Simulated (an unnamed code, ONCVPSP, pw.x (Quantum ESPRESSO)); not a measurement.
**What a changed setting does to a pw.x run (fcc Ra)**

Potential: optimised norm-conserving Vanderbilt (ONCV), ONCVPSP 4.0.1.1 (patched build), PBE; core [Xe] 4f14 5d10, reference 6s2 6p6 7s2; waves: 6s+7s: rc 3.25 bohr, ncon 3, nbas 6, qcut 3.6 1/bohr, 2 projectors; 6p: rc 2.75 bohr, ncon 4, nbas 7, qcut 3.6 1/bohr, 2 projectors, debl 2.7 Ha; d scattering state at 0.32 Ha: rc 3.15 bohr, ncon 3, nbas 7, qcut 2.9 1/bohr, 1 projector; local part: polynomial inside 2.50 bohr (lpopt 5, dvloc0 0 Ha); core correction: Teter function, fcfact 2.75, rcfact 1.8. In the d channel the program set the typed energies aside and used 0.050 Ha.

The reference run (k-mesh 9³, cutoffs 50/200 Ry, Fermi–Dirac 0.01 Ry, mixing_beta 0.4, conv_thr 1e-9, no spin) gives 0.49 GPa at 68.232 Å³/atom, where all-electron LAPW gives 0.38 GPa. This run, with its own iteration cap, changes k-mesh points per axis to 4.

```
&control
  calculation='scf', prefix='x', pseudo_dir='./', outdir='./tmp', tstress=.true., disk_io='none'
/
&system
  ibrav=0, nat=1, ntyp=1, ecutwfc=50, ecutrho=200, nbnd=12,
  occupations='smearing', smearing='fd', degauss=0.01
/
&electrons
  conv_thr=1e-09, mixing_beta=0.4, electron_maxstep=50
/
ATOMIC_SPECIES
Ra 1.0 Ra.UPF
CELL_PARAMETERS angstrom
  0.00000000 3.24329188 3.24329188
  3.24329188 0.00000000 3.24329188
  3.24329188 3.24329188 0.00000000
ATOMIC_POSITIONS crystal
Ra 0.0000 0.0000 0.0000
K_POINTS automatic
4 4 4 0 0 0
```

```bash
pw.x < Ra.scf.in > Ra.scf.out
```

How does the run end?

It converges in 7 iterations; the free energy moves by -12.9 meV/atom and the pressure by +0.13 GPa.

```
Message from routine setup:
     using ibrav=0 with symmetry is DISCOURAGED, use correct ibrav instead
     lattice parameter (alat)  =       8.6676  a.u.
     unit-cell volume          =     460.4524 (a.u.)^3
     number of electrons       =        10.00
     number of Kohn-Sham states=           12
     kinetic-energy cutoff     =      50.0000  Ry
     charge density cutoff     =     200.0000  Ry
     scf convergence threshold =      1.0E-09
     Exchange-correlation= PBE
     number of k points=     8  Fermi-Dirac smearing, width (Ry)=  0.0100
     iteration #  1     ecut=    50.00 Ry     beta= 0.40
     total energy              =     -55.91323955 Ry
     estimated scf accuracy    <       0.00152341 Ry
     iteration #  2     ecut=    50.00 Ry     beta= 0.40
     total energy              =     -55.91329540 Ry
     estimated scf accuracy    <       0.00028302 Ry
     iteration #  3     ecut=    50.00 Ry     beta= 0.40
     total energy              =     -55.91334264 Ry
     estimated scf accuracy    <       0.00001982 Ry
     iteration #  4     ecut=    50.00 Ry     beta= 0.40
     total energy              =     -55.91334400 Ry
     estimated scf accuracy    <       0.00000015 Ry
     iteration #  5     ecut=    50.00 Ry     beta= 0.40
     total energy              =     -55.91334404 Ry
     estimated scf accuracy    <       0.00000003 Ry
     iteration #  6     ecut=    50.00 Ry     beta= 0.40
     total energy              =     -55.91334405 Ry
     estimated scf accuracy    <          1.5E-09 Ry
     iteration #  7     ecut=    50.00 Ry     beta= 0.40
     the Fermi energy is     6.0859 ev
!    total energy              =     -55.91334405 Ry
     estimated scf accuracy    <          9.1E-11 Ry
     smearing contrib. (-TS)   =      -0.00425346 Ry
     The total energy is F=E-TS. E is the sum of the following terms:
     one-electron contribution =     -10.96387678 Ry
     hartree contribution      =       7.91622149 Ry
     xc contribution           =     -15.45800975 Ry
     ewald contribution        =     -37.40342555 Ry
     convergence has been achieved in   7 iterations
          total   stress  (Ry/bohr**3)                   (kbar)     P=        6.19
     Message from routine punch:
     Nothing written, as per user request (disk_io='none')
```

The run took about 4.9 s on one core of a shared host (Intel(R) Xeon(R) Platinum 8259CL CPU @ 2.50GHz, 48 threads, 187 GiB, load 29).

The version of Quantum ESPRESSO was 7.5.
